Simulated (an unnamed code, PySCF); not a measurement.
Wanted: the gas-phase enthalpy of formation of Clc1ccoc1 [3-chlorofuran] at 298 K. Reaction (SMILES): Clc1ccoc1 [3-chlorofuran] + 5 C (CH4) + O (H2O) → 2 C=C (C2H4) + CC (C2H6) [ethane] + CCl (CH3Cl) + 2 CO (CH4O) [methanol]; bond separation energy.

Structures are relaxed separately at B3LYP-D3(BJ)/def2-TZVP in the unnamed code. Cores are frozen in the correlated levels unless marked. Open shells are spin-unrestricted. Spin-orbit coupling is left out. Non-relativistic. CBS(X,Y): correlation extrapolated as X^-3; Hartree-Fock from the larger set. [CCSD(T)-MP2]/basis is that difference in the basis named. Unstable Hartree-Fock reference: Clc1ccoc1. Thermal terms are rigid-rotor harmonic-oscillator values from B3LYP-D3(BJ) frequencies (PySCF) at 298.15 K and 1 atm. 1 Eh = 627.5095 kcal/mol. PBE is always shown; the other two functionals were drawn at random. The atomisation route leaves out scalar relativity and anharmonic zero-point terms, the atoms' spin-orbit terms, and in the frozen-core level the core correlation. Atomic data: G2/97 table in ASE.

Tabulated enthalpies of formation of the partners: C (CH4) -17.8 kcal/mol, ATcT 1.112; C=C (C2H4) 12.6 kcal/mol, ATcT 1.112; CC (C2H6) -20.0 kcal/mol, ATcT 1.112; CCl (CH3Cl) -19.7 kcal/mol, ATcT 1.112; CO (CH4O) -48.0 kcal/mol, ATcT 1.112; O (H2O) -57.8 kcal/mol, ATcT 1.112.

```json
[
 {"level": "PBE/def2-TZVPD (unnamed code)", "computed ΔH of the reaction (kcal/mol)": "52.2", "ΔHf by atomisation and measured atoms (kcal/mol)": "-54.8"},
 {"level": "PBE0-D4/def2-TZVPD (unnamed code + dftd4)", "computed ΔH of the reaction (kcal/mol)": "50.9", "ΔHf by atomisation and measured atoms (kcal/mol)": "-30.5"},
 {"level": "wB97X-V/def2-TZVPD (unnamed code)", "computed ΔH of the reaction (kcal/mol)": "47.2", "ΔHf by atomisation and measured atoms (kcal/mol)": "-13.6"},
 {"level": "RI-MP2/CBS(cc-pV(T+d)Z,cc-pV(Q+d)Z)+[CCSD(T)-MP2]/cc-pV(T+d)Z (unnamed code)", "computed ΔH of the reaction (kcal/mol)": "47.1", "ΔHf by atomisation and measured atoms (kcal/mol)": "-10.1"}
]
```

Q: Derive ΔHf from the reaction at each level, and compare how far the levels part by the two routes.

A: 
The partners sum to 36.3 kcal/mol (products minus other reactants), so ΔHf = (36.3 - ΔH):
- PBE/def2-TZVPD: -15.9
- PBE0-D4/def2-TZVPD: -14.6
- wB97X-V/def2-TZVPD: -10.9
- RI-MP2/CBS(cc-pV(T+d)Z,cc-pV(Q+d)Z)+[CCSD(T)-MP2]/cc-pV(T+d)Z: -10.8
All levels span 5.1 kcal/mol by the reaction and 44.7 by atomisation; without PBE they span 3.8 and 20.4. The target has no sound value in the tables used.
